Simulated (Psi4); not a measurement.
# P4 (PPPP tetrahedron), step by step, part 2 of 2

Psi4 1.11.

**3. The harmonic vibrations at HF-3c/MINIX (density fitting) (run 2)**

Input file job.in:

```
memory 1600 mb

molecule mol {
  P
  P 1 r2
  P 2 r3 1 a3
  P 2 r4 1 a4 3 d4

  r2 = 2.195273
  r3 = 2.195274
  a3 = 60.00019
  r4 = 2.195268
  a4 = 60.00011
  d4 = -70.52881
  symmetry c1
}

set {
  t 298.15
  rotational_symmetry_number 12
}

energy_value, wavefunction = frequencies("hf-3c", return_wfn=True)
```

Started as:

```console
$ psi4 job.in job.out -n 1
```

job.out:

```text
Psi4 1.11 release

gradient() will perform analytic gradient computation.

   => Loading Basis Set <=

    Name: MINIX
    Role: ORBITAL
    Keyword: BASIS

   => HF3C: Empirical Dispersion <=

        s6 =       1.000000
        s8 =       0.877700
        a1 =       0.417100
        a2 =       2.914900

         ---------------------------------------------------------
                                   SCF
                              RHF Reference
                        1 Threads,   1525 MiB Core
         ---------------------------------------------------------

  ==> Geometry <==

    Molecular point group: c1
    Full point group: C1

    Geometry (in Angstrom), charge = 0, multiplicity = 1:

       Center              X                  Y                   Z               Mass
    ------------   -----------------  -----------------  -----------------  -----------------
         P            0.448107785459     0.633721430400    -1.097639488616    30.973761998420
         P            0.448107785459     0.633721430400     1.097633511384    30.973761998420
         P            0.448107785459    -1.267445261759     0.000002815885    30.973761998420
         P           -1.344323356377     0.000002400958     0.000003161347    30.973761998420

  Running in c1 symmetry.

  Rotational constants: A =      0.11293  B =      0.11293  C =      0.11293 [cm^-1]
  Rotational constants: A =   3385.68797  B =   3385.67929  C =   3385.66947 [MHz]
  Nuclear repulsion =  325.421441169843263

  Charge       = 0
  Multiplicity = 1
  Electrons    = 60
  Nalpha       = 30
  Nbeta        = 30

  ==> Algorithm <==

  SCF Algorithm Type is DF.
  DIIS enabled.
  MOM disabled.
  Fractional occupation disabled.
  Guess Type is SAD.
  Energy threshold   = 1.00e-08
  Density threshold  = 1.00e-08
  Integral threshold = 1.00e-12

  ==> Primary Basis <==

  Basis Set: MINIX
    Blend: MINIX
    Number of shells: 24
    Number of basis functions: 56
    Number of Cartesian functions: 60
    Spherical Harmonics?: true
    Max angular momentum: 2

   => Loading Basis Set <=

    Name: (MINIX AUX)
    Role: JKFIT
    Keyword: DF_BASIS_SCF

  ==> Integral Setup <==

  DFHelper Memory: AOs need 0.014 GiB; user supplied 1.118 GiB.
  SCF_SUBTYPE=INCORE selected. In-core MEM_DF algorithm will be used.
  Using in-core AOs.

  ==> MemDFJK: Density-Fitted J/K Matrices <==

    J tasked:                   Yes
    K tasked:                   Yes
    wK tasked:                   No
    Memory [MiB]:              1144
    Algorithm:                 Core
    Schwarz Cutoff:           1E-12
    Mask sparsity (%):       2.6786
    Fitting Condition:        1E-10

   => Auxiliary Basis Set <=

  Basis Set: (MINIX AUX)
    Blend: DEF2-UNIVERSAL-JKFIT
    Number of shells: 152
    Number of basis functions: 512
    Number of Cartesian functions: 620
    Spherical Harmonics?: true
    Max angular momentum: 4

  Minimum eigenvalue in the overlap matrix is 2.2727669893E-01.
  Reciprocal condition number of the overlap matrix is 8.1790494508E-02.
    Using symmetric orthogonalization.

  ==> Pre-Iterations <==

  SCF Guess: Superposition of Atomic Densities via on-the-fly atomic UHF (no occupation information).

   -------------------------
    Irrep   Nso     Nmo
   -------------------------
     A         56      56
   -------------------------
    Total      56      56
   -------------------------

  ==> Iterations <==

                           Total Energy        Delta E     RMS |[F,P]|

   @DF-RHF iter SAD: -1355.49974634207524   -1.35550e+03   0.00000e+00
   @DF-RHF iter   1: -1356.13277187856124   -6.33026e-01   3.73328e-03 DIIS/ADIIS
   @DF-RHF iter   2: -1356.16176380847287   -2.89919e-02   1.45969e-03 DIIS/ADIIS
   @DF-RHF iter   3: -1356.16616661110697   -4.40280e-03   2.31025e-04 DIIS/ADIIS
   @DF-RHF iter   4: -1356.16650045691176   -3.33846e-04   5.93121e-05 DIIS
   @DF-RHF iter   5: -1356.16652945424107   -2.89973e-05   8.10325e-06 DIIS
   @DF-RHF iter   6: -1356.16652997197184   -5.17731e-07   6.91155e-07 DIIS
   @DF-RHF iter   7: -1356.16652997483607   -2.86423e-09   4.90169e-08 DIIS
   @DF-RHF iter   8: -1356.16652997484493   -8.86757e-12   7.38036e-09 DIIS
  Energy and wave function converged.

  ==> Post-Iterations <==

    Orbital Energies [Eh]
    ---------------------

    Doubly Occupied:

       1A    -79.400497     2A    -79.400496     3A    -79.400496
       4A    -79.396320     5A     -7.471891     6A     -7.471597
       7A     -7.471597     8A     -7.471597     9A     -5.333058
[... 6 lines of this table left out ...]
      28A     -0.386024    29A     -0.351269    30A     -0.351269

    Virtual:

      31A      0.145734    32A      0.145735    33A      0.145736
      34A      0.196334    35A      0.196335    36A      0.196337
      37A      0.482617    38A      0.566739    39A      0.566740
[... 5 lines of this table left out ...]
      55A      1.265308    56A      1.265310

    Final Occupation by Irrep:
              A
    DOCC [    30 ]
    NA   [    30 ]
    NB   [    30 ]

  @DF-RHF Final Energy: -1356.16652997484493

   => Energetics <=

    Nuclear Repulsion Energy =            325.4214411698432627
    One-Electron Energy =               -2529.1754916441391288
    Two-Electron Energy =                 847.6268013188592931
    Total Energy =                      -1356.1665299748449343

Computation Completed

Properties will be evaluated at   0.000000,   0.000000,   0.000000 [a0]

Properties computed using the SCF density matrix

 Multipole Moments:

[... 5 lines left out ...]
 Dipole X            :         -0.0000004            0.0000000           -0.0000004
 Dipole Y            :          0.0000005            0.0000000            0.0000005
 Dipole Z            :          0.0000006            0.0000000            0.0000006
[... 187 lines left out ...]
                           Total Energy        Delta E     RMS |[F,P]|
[... 1 line left out ...]
   @DF-RHF iter SAD: -1355.49974634167643   -1.35550e+03   0.00000e+00
   @DF-RHF iter   1: -1356.13277187816357   -6.33026e-01   3.73328e-03 DIIS/ADIIS
   @DF-RHF iter   2: -1356.16176380807588   -2.89919e-02   1.45969e-03 DIIS/ADIIS
   @DF-RHF iter   3: -1356.16616661070907   -4.40280e-03   2.31025e-04 DIIS/ADIIS
   @DF-RHF iter   4: -1356.16650045651318   -3.33846e-04   5.93121e-05 DIIS
   @DF-RHF iter   5: -1356.16652945384317   -2.89973e-05   8.10325e-06 DIIS
   @DF-RHF iter   6: -1356.16652997157394   -5.17731e-07   6.91155e-07 DIIS
   @DF-RHF iter   7: -1356.16652997443998   -2.86605e-09   4.90169e-08 DIIS
   @DF-RHF iter   8: -1356.16652997444794   -7.95808e-12   7.38036e-09 DIIS
  Energy and wave function converged.
[... 22 lines left out ...]
    Final Occupation by Irrep:
[... 5 lines left out ...]
  @DF-RHF Final Energy: -1356.16652997444794
[... 3 lines left out ...]
    Nuclear Repulsion Energy =            325.4214411698433196
    One-Electron Energy =               -2529.1754916440822853
    Two-Electron Energy =                 847.6268013191992168
    Total Energy =                      -1356.1665299744479398
[... 14 lines left out ...]
 Dipole X            :         -0.0000004           -0.0000000           -0.0000004
 Dipole Y            :          0.0000005           -0.0000000            0.0000005
 Dipole Z            :          0.0000006            0.0000000            0.0000006
[... 92 lines left out ...]
    Convergence         =   1.000E-06
[... 40 lines left out ...]
  non-mass-weighted Hessian:       Symmetric? True   Hermitian? True   Lin Dep Dim?  0 (0)
[... 2 lines left out ...]
  mass-weighted Hessian:           Symmetric? True   Hermitian? True   Lin Dep Dim?  0 (0)
[... 8 lines left out ...]
  projected mass-weighted Hessian: Symmetric? True   Hermitian? True   Lin Dep Dim?  6 (6)
[... 9 lines left out ...]
  Vibration                       7                   8                   9
  Freq [cm^-1]                 436.3493            436.3494            545.3122
  Irrep                           A                   A                   A
  Reduced mass [u]             30.9738             30.9738             30.9738
  Force const [mDyne/A]         3.4747              3.4747              5.4267
  Turning point v=0 [a0]        0.0944              0.0944              0.0844
  RMS dev v=0 [a0 u^1/2]        0.3714              0.3714              0.3323
  IR activ [km/mol]             0.0000              0.0000              0.0099
  Char temp [K]                627.8095            627.8096            784.5828
  ----------------------------------------------------------------------------------
      1   P                0.41  0.14  0.25   -0.23  0.42  0.14   -0.29 -0.14 -0.15
      2   P               -0.00  0.43 -0.25    0.47 -0.08 -0.14    0.04  0.32  0.55
      3   P               -0.41 -0.14 -0.25   -0.24 -0.08  0.43   -0.29 -0.06 -0.20
      4   P                0.00 -0.43  0.25    0.00 -0.25 -0.43    0.54 -0.11 -0.20

  Vibration                       10                  11                  12
  Freq [cm^-1]                 545.3129            545.3132            703.7354
  Irrep                           A                   A                   A
  Reduced mass [u]             30.9738             30.9738             30.9738
  Force const [mDyne/A]         5.4267              5.4267              9.0378
  Turning point v=0 [a0]        0.0844              0.0844              0.0743
  RMS dev v=0 [a0 u^1/2]        0.3323              0.3323              0.2925
  IR activ [km/mol]             0.0099              0.0099              0.0000
  Char temp [K]                784.5838            784.5843           1012.5185
  ----------------------------------------------------------------------------------
      1   P                0.03  0.43 -0.36    0.29  0.02 -0.47   -0.17 -0.24  0.41
      2   P               -0.40 -0.17 -0.16    0.07 -0.28  0.21   -0.17 -0.24 -0.41
      3   P               -0.08 -0.34  0.26   -0.28  0.58  0.13   -0.17  0.47  0.00
      4   P                0.45  0.08  0.26   -0.08 -0.33  0.13    0.50  0.00  0.00

  ==> Thermochemistry Components <==

  Entropy, S
    Electronic S                             0.000 [cal/(mol K)]        0.000 [J/(mol K)]       0.00000000 [mEh/K] (multiplicity = 1)
    Translational S                         40.357 [cal/(mol K)]      168.852 [J/(mol K)]       0.06431245 [mEh/K] (mol. weight = 123.8950 [u], P = 101325.00 [Pa])
    Rotational S                            21.580 [cal/(mol K)]       90.292 [J/(mol K)]       0.03439026 [mEh/K] (symmetry no. = 12)
    Vibrational S                            3.640 [cal/(mol K)]       15.229 [J/(mol K)]       0.00580057 [mEh/K]
  Total S                                   65.577 [cal/(mol K)]      274.373 [J/(mol K)]       0.10450329 [mEh/K]
  Correction S                               0.000 [cal/(mol K)]        0.000 [J/(mol K)]       0.00000000 [mEh/K]

  Constant volume heat capacity, Cv
    Electronic Cv                            0.000 [cal/(mol K)]        0.000 [J/(mol K)]       0.00000000 [mEh/K]
    Translational Cv                         2.981 [cal/(mol K)]       12.472 [J/(mol K)]       0.00475022 [mEh/K]
    Rotational Cv                            2.981 [cal/(mol K)]       12.472 [J/(mol K)]       0.00475022 [mEh/K]
    Vibrational Cv                           7.054 [cal/(mol K)]       29.513 [J/(mol K)]       0.01124106 [mEh/K]
  Total Cv                                  13.015 [cal/(mol K)]       54.457 [J/(mol K)]       0.02074149 [mEh/K]
  Correction Cv                              0.000 [cal/(mol K)]        0.000 [J/(mol K)]       0.00000000 [mEh/K]

  Constant pressure heat capacity, Cp
    Electronic Cp                            0.000 [cal/(mol K)]        0.000 [J/(mol K)]       0.00000000 [mEh/K]
    Translational Cp                         4.968 [cal/(mol K)]       20.786 [J/(mol K)]       0.00791703 [mEh/K]
    Rotational Cp                            2.981 [cal/(mol K)]       12.472 [J/(mol K)]       0.00475022 [mEh/K]
    Vibrational Cp                           7.054 [cal/(mol K)]       29.513 [J/(mol K)]       0.01124106 [mEh/K]
  Total Cp                                  15.003 [cal/(mol K)]       62.771 [J/(mol K)]       0.02390830 [mEh/K]
  Correction Cp                              0.000 [cal/(mol K)]        0.000 [J/(mol K)]       0.00000000 [mEh/K]

  ==> Thermochemistry Energy Analysis <==

  Raw electronic energy, E_e
  Total E_e, Electronic energy at well bottom                                         -1356.16652997 [Eh]

  Zero-point vibrational energy, ZPVE = Sum_i omega_i / 2,  E_0 = E_e + ZPVE
    Vibrational ZPVE                         4.592 [kcal/mol]       19.214 [kJ/mol]       0.00731832 [Eh]        1606.186 [cm^-1]
  Correction ZPVE to E_e                     4.592 [kcal/mol]       19.214 [kJ/mol]       0.00731832 [Eh]        1606.186 [cm^-1]
  Total E_0, Enthalpy at 0 [K]                                                        -1356.15921165 [Eh]
  *** Absolute enthalpy, not an enthalpy of formation ***

  Thermal (internal) energy, E (includes ZPVE and finite-temperature corrections)
    Electronic contrib to E beyond E_e       0.000 [kcal/mol]        0.000 [kJ/mol]       0.00000000 [Eh]
    Translational contrib to E               0.889 [kcal/mol]        3.718 [kJ/mol]       0.00141628 [Eh]
    Rotational contrib to E                  0.889 [kcal/mol]        3.718 [kJ/mol]       0.00141628 [Eh]
    Vibrational contrib to E                 5.371 [kcal/mol]       22.471 [kJ/mol]       0.00855884 [Eh]
  Correction E                               7.148 [kcal/mol]       29.908 [kJ/mol]       0.01139139 [Eh]
  Total E, Thermal (internal) energy at  298.15 [K]                                   -1356.15513859 [Eh]

  Enthalpy, H_trans = E_trans + k_B * T = E_trans + P * V
    Electronic contrib to H beyond E_e       0.000 [kcal/mol]        0.000 [kJ/mol]       0.00000000 [Eh]
    Translational contrib to H               1.481 [kcal/mol]        6.197 [kJ/mol]       0.00236046 [Eh]
    Rotational contrib to H                  0.889 [kcal/mol]        3.718 [kJ/mol]       0.00141628 [Eh]
    Vibrational contrib to H                 5.371 [kcal/mol]       22.471 [kJ/mol]       0.00855884 [Eh]
  Correction H                               7.741 [kcal/mol]       32.387 [kJ/mol]       0.01233557 [Eh]
  Total H, Enthalpy at  298.15 [K]                                                    -1356.15419440 [Eh]
  *** Absolute enthalpy, not an enthalpy of formation ***

  Gibbs free energy, G = H - T * S
    Electronic contrib to G beyond E_e       0.000 [kcal/mol]        0.000 [kJ/mol]       0.00000000 [Eh]
    Translational contrib to G             -10.551 [kcal/mol]      -44.146 [kJ/mol]      -0.01681430 [Eh]
    Rotational contrib to G                 -5.545 [kcal/mol]      -23.202 [kJ/mol]      -0.00883718 [Eh]
    Vibrational contrib to G                 4.286 [kcal/mol]       17.931 [kJ/mol]       0.00682939 [Eh]
  Correction G                             -11.811 [kcal/mol]      -49.417 [kJ/mol]      -0.01882208 [Eh]
  Total G, Gibbs energy at  298.15 [K]                                                -1356.18535206 [Eh]
  *** Absolute Gibbs energy, not a free energy of formation ***

    Psi4 run time: 0:00:13.00
```

Standard output:

```text
Warning: used thermodynamics relations inappropriate for low-frequency modes: ['436.3493' '436.3494' '545.3122' '545.3129' '545.3132']
```

It took 14 s on 1 thread of Intel Xeon 6975P-C (Granite Rapids), shared host; peak memory 0.35 GiB.

**4. Summary of results**

This closing draws on all 2 parts.

| quantity | value |
| --- | --- |
| run 1, HF-3c/MINIX: total energy at the end | -1356.16653 Eh |
| run 1, HF-3c/MINIX: dipole moment | 0.00 D |
| run 1, HF-3c/MINIX: HOMO energy | -9.56 eV |
| run 1, HF-3c/MINIX: LUMO energy | 3.97 eV |
| run 1, HF-3c/MINIX: HOMO–LUMO gap | 13.52 eV |
| run 2, HF-3c/MINIX: lowest harmonic wavenumber | 436 cm⁻¹ |
| run 2, HF-3c/MINIX: highest harmonic wavenumber | 704 cm⁻¹ |
| run 2, HF-3c/MINIX: zero-point energy | 19.2 kJ/mol |
| run 2, HF-3c/MINIX: ideal-gas entropy at 298.15 K (symmetry number 12 as used) | 65.6 cal/(mol K) |

**Reading.** The optimisation (run 1, HF-3c/MINIX) took 3 steps and changed the energy by -0.005 eV. All 6 modes (run 2, HF-3c/MINIX) are real, so the shape is a minimum at this level.
